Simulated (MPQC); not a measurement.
# [BNH4]− (SMILES [BH2-]N): a chain of runs

Aim: a structure relaxation (UHF/pcseg-1), then a structure relaxation (UHF/aug-pcseg-0), then a structure relaxation (UHF/aug-pcseg-1) of [BNH4]−. 

The results are computed with MPQC 2.3.1.

**1. The structure to begin with**

[BNH4]−: 6 atoms, total charge -1, spin state doublet. As SMILES, `[BH2-]N`. The coordinates come from a GFN2-xTB relaxation. This is one conformer, not always the lowest. The run starts from this shape.

Bond lengths: B1–N2 1.573 Å, B1–H3 1.274 Å, B1–H4 1.250 Å, N2–H5 1.029 Å, N2–H6 1.021 Å. Angles: B1–N2–H5 111.6°, B1–N2–H6 108.4°, N2–B1–H3 113.0°, N2–B1–H4 110.8°, H5–N2–H6 104.9°, H3–B1–H4 110.4°.

**2. A geometry optimisation at UHF/pcseg-1 (hessian update BFGS) (run 1)**

Input file job.in:

```
% emacs should use -*- KeyVal -*- mode
molecule<Molecule>: (
   symmetry = c1
   unit = angstrom
   { atoms geometry } = {
      B  [ -0.409200      -0.684370       0.181230 ]
      N  [ -0.175110       0.868880       0.098520 ]
      H  [ 0.620240      -1.323070       0.573900 ]
      H  [ -0.807710      -1.131940      -0.915350 ]
      H  [ 0.296220       1.134010      -0.776380 ]
      H  [ 0.475560       1.136490       0.838070 ]
   }
)
basis<GaussianBasisSet>: (
   name = "pcseg-1"
   molecule = $:molecule
   basisdir = "."
   puream = yes
)
mpqc: (
   checkpoint = no
   savestate = no
   restart = no
   do_energy = yes
   do_gradient = no
   optimize = yes
   coor<SymmMolecularCoor>: (
      molecule = $:molecule
      generator<IntCoorGen>: ( molecule = $:molecule )
   )
   mole<UHF>: (
      molecule = $:molecule
      basis = $:basis
      total_charge = -1
      multiplicity = 2
      memory = 1000000000
      print_evals = yes
      print_npa = yes
      maxiter = 70
      guess_wavefunction<ExtendedHuckelWfn>: (
         molecule = $:molecule
         total_charge = -1
         multiplicity = 2
         basis<GaussianBasisSet>: (
            name = "STO-3G"
            molecule = $:molecule
         )
      )
      coor = $..:coor
   )
   opt<QNewtonOpt>: (
      function = $..:mole
      max_iterations = 40
      update<BFGSUpdate>: ()
      convergence<MolEnergyConvergence>: (
         cartesian = yes
         energy = $..:..:mole
      )
   )
)
```

The basis set pcseg-1 is read from a file made from the Basis Set Exchange's data (not shown).

Command:

```sh
$ mpqc -o job.out job.in
```

The log of the run:

```text
MPQC: Massively Parallel Quantum Chemistry
[...]
  USCF::init: total charge = -1
[...]
  iter     1 energy =  -78.1787285082 delta = 1.08469e-01
[...]
    symmetry = c1
[...]
  <S^2>      = 0.755550
  total scf energy =  -81.3752749563
[...]
  Total Gradient:
       1   B  -0.0000053355  -0.0000183311  -0.0000009732
       2   N   0.0000037924   0.0000028632  -0.0000148459
       3   H   0.0000013728   0.0000081823   0.0000020941
       4   H  -0.0000009222   0.0000046844   0.0000021935
       5   H  -0.0000027853   0.0000027423   0.0000057919
       6   H   0.0000038779  -0.0000001411   0.0000057396
  Max Gradient     :   0.0000183311   0.0001000000  yes
  Max Displacement :   0.0000684538   0.0001000000  yes
  Gradient*Displace:   0.0000000021   0.0001000000  yes
[...]
  Value of the MolecularEnergy:  -81.3752749563
[...]
      nbasis = 48
[...]
    nalpha = 9
    nbeta = 8
[...]
```

It took 26 s on 1 thread of Arm Neoverse V1, shared host; peak memory 0.15 GiB.

Steps, from the record of the run:

| step | energy from the first frame kept (eV) | largest force (eV/Å) |
| --- | --- | --- |
| 0 | 0.0000 | 1.1853 |
| 1 | -0.0625 | 0.6496 |
| 2 | -0.0776 | 0.1177 |
| 3 | -0.0782 | 0.0380 |
| 4 | -0.0783 | 0.0218 |
| 5 | -0.0783 | 0.0126 |
| 6 | -0.0783 | 0.0043 |
| 7 | -0.0783 | 0.0019 |
| 8 | -0.0783 | 0.0010 |

After the run. Bond lengths: B1–N2 1.545 Å, B1–H3 1.244 Å, B1–H4 1.232 Å, N2–H5 1.010 Å, N2–H6 1.006 Å. Angles: B1–N2–H5 110.7°, B1–N2–H6 110.2°, N2–B1–H3 117.9°, N2–B1–H4 113.4°, H5–N2–H6 105.0°, H3–B1–H4 114.1°.

**3. A geometry optimisation at UHF/aug-pcseg-0 (hessian update BFGS) (run 2)**

job.in: that of step 2 with these lines changed.

```diff
@@ -14,3 +14,3 @@
 basis<GaussianBasisSet>: (
-   name = "pcseg-1"
+   name = "aug-pcseg-0"
    molecule = $:molecule
```

The basis set aug-pcseg-0 is read from a file made from the Basis Set Exchange's data (not shown).

Command:

```sh
$ mpqc -o job.out job.in
```

The log of the run:

```text
MPQC: Massively Parallel Quantum Chemistry
                                   Version 2.3.1

  Using IntegralV3 by default for molecular integrals evaluation

  IntCoorGen: generated 19 coordinates.
  Forming optimization coordinates:
    SymmMolecularCoor::form_variable_coordinates()
      expected 12 coordinates
      found 12 variable coordinates
      found 0 constant coordinates

  USCF::init: total charge = -1

  alpha = [ 9 ]
  beta  = [ 8 ]

  Molecular formula H4BN

[... 59 lines left out ...]
  iter    18 energy =  -81.1806987841 delta = 1.04456e-04
[... 23 lines left out ...]
  total scf energy =  -81.1807004812
[... 59 lines left out ...]
  iter    19 energy =  -81.1866291814 delta = 7.63181e-05
[... 63 lines left out ...]
  nuclear repulsion energy =   30.4055277914
[... 26 lines left out ...]
  iter    70 energy =  -81.1918483455 delta = 1.92046e-06
[... 1 line left out ...]
  <S^2>exact = 0.750000
  <S^2>      = 0.754164

  total scf energy =  -81.1918483455

  SCF::compute: gradient accuracy = 4.9261455e-05

  Total Gradient:
       1   B  -0.0083554459  -0.0145220219   0.0067831863
       2   N  -0.0078137354   0.0263487068   0.0015726471
       3   H   0.0048433964  -0.0028929828  -0.0033757625
       4   H   0.0027024092  -0.0018236565  -0.0024952918
       5   H   0.0056662352  -0.0035852276  -0.0009615784
       6   H   0.0029571405  -0.0035248179  -0.0015232007
ERROR: SC EXCEPTION RAISED:
terminate called after throwing an instance of 'sc::ToleranceExceeded'
```

Run time: 25 s. Hardware: 1 thread of Arm Neoverse V1, shared host; peak memory 0.37 GiB.

The iterations ended before the threshold was met.

**4. A geometry optimisation at UHF/aug-pcseg-1 (hessian update BFGS) (run 3)**

job.in: that of step 3 with these lines changed.

```diff
@@ -14,3 +14,3 @@
 basis<GaussianBasisSet>: (
-   name = "aug-pcseg-0"
+   name = "aug-pcseg-1"
    molecule = $:molecule
```

The basis set aug-pcseg-1 is read from a file made from the Basis Set Exchange's data (not shown).

Command:

```sh
$ mpqc -o job.out job.in
```

The log of the run:

```text
MPQC: Massively Parallel Quantum Chemistry
                                   Version 2.3.1

  Using IntegralV3 by default for molecular integrals evaluation

  IntCoorGen: generated 19 coordinates.
  Forming optimization coordinates:
    SymmMolecularCoor::form_variable_coordinates()
      expected 12 coordinates
      found 12 variable coordinates
      found 0 constant coordinates

  USCF::init: total charge = -1

  alpha = [ 9 ]
  beta  = [ 8 ]

  Molecular formula H4BN

[... 17 lines left out ...]
  nuclear repulsion energy =   30.1672199448
[... 28 lines left out ...]
  iter     5 energy =  -81.3801923697 delta = 3.14748e-03
[... 4 lines left out ...]
  iter    10 energy =  -81.3860365403 delta = 1.11644e-03
[... 5 lines left out ...]
  iter    65 energy =  -81.3868274836 delta = 1.06791e-05
[... 4 lines left out ...]
  iter    70 energy =  -81.3868274760 delta = 1.11251e-05
[... 1 line left out ...]
  <S^2>exact = 0.750000
  <S^2>      = 0.755331

  total scf energy =  -81.3868274760

  SCF::compute: gradient accuracy = 1.0000000e-04

  Total Gradient:
       1   B  -0.0281293272  -0.0093307749   0.0223047680
       2   N  -0.0122826270   0.0062265391  -0.0036489804
       3   H   0.0163490004  -0.0034656512  -0.0029665194
       4   H   0.0042037447  -0.0017980570  -0.0116471490
       5   H   0.0099931656   0.0071092288  -0.0143614250
       6   H   0.0098660435   0.0012587152   0.0103193058
ERROR: SC EXCEPTION RAISED:
terminate called after throwing an instance of 'sc::ToleranceExceeded'
```

It took 81 s on 1 thread of Arm Neoverse V1, shared host; peak memory 0.51 GiB.

The run stopped without converging.

**5. What came out**

```
                                   quantity                      value
run 1, UHF/pcseg-1: total energy at the end               -81.37527 Eh
                   run 1, UHF/pcseg-1: ⟨S²⟩                      0.756
                     run 2, UHF/aug-pcseg-0  no result (not converged)
                     run 3, UHF/aug-pcseg-1  no result (not converged)
```

**Reading.** The optimisation (run 1, UHF/pcseg-1) took 8 steps and changed the energy by -0.078 eV. 2 of the 3 runs gave no usable result.
